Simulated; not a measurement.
Redistribution: C2H6 + C4H11N → CH5N + C5H12

Species: C2H6 (ethane) `CC`, singlet; C4H11N (butylamine) `CCCCN`, singlet; CH5N `CN`, singlet; C5H12 `CCCCC`, singlet. The partners trade CH3 for NH2; both sit on C, so the bond types are kept.

Shapes, held fixed at every level: PBE0-D4/def2-TZVP. Flexible molecules stand in one conformer, not always the lowest. Programs: an electronic-structure code. Electronic energies: no zero-point or thermal term.

```tsv
level	kind	ΔE (kJ/mol)	less CCSD(T)/CBS estimate
HF/def2-TZVPP	Hartree–Fock	+6.2	-0.9
PBE-D4/def2-TZVPP	GGA	+8.3	+1.2
B3LYP-D4/def2-TZVPP	global hybrid	+8.4	+1.3
PBE0-D4/def2-TZVPP	global hybrid	+8.1	+1.0
wB97M-V/def2-TZVPP	range-separated hybrid	+8.6	+1.5
wB97X-V/def2-TZVPP	range-separated hybrid	+8.2	+1.1
B2PLYP/def2-TZVPP	double hybrid	+7.8	+0.7
CCSD(T)/CBS estimate	coupled cluster or CI	+7.1	0.0
```

The highest level, CCSD(T)/CBS estimate, gives ΔE = +7.1 kJ/mol; the levels span +6.2 to +8.6. The column of differences is taken from that level and isn't an error. No measured value is set beside it here. The CBS estimate extrapolates MP2 from def2-TZVPP and def2-QZVPP and adds CCSD(T) − MP2 in the triple-zeta set, cores frozen.

Timing: 30 of the runs behind this (inputs of 7 to 17 atoms) needed 0.65 s to 4.1 min of wall time each (median 4.1 s), on 2 to 4 threads of AMD EPYC 7R13 or Intel Xeon 6975P-C (where recorded), plus one NVIDIA H100 GPU for 7 of the runs. Some hosts and some GPUs were shared, and the program was a development build.
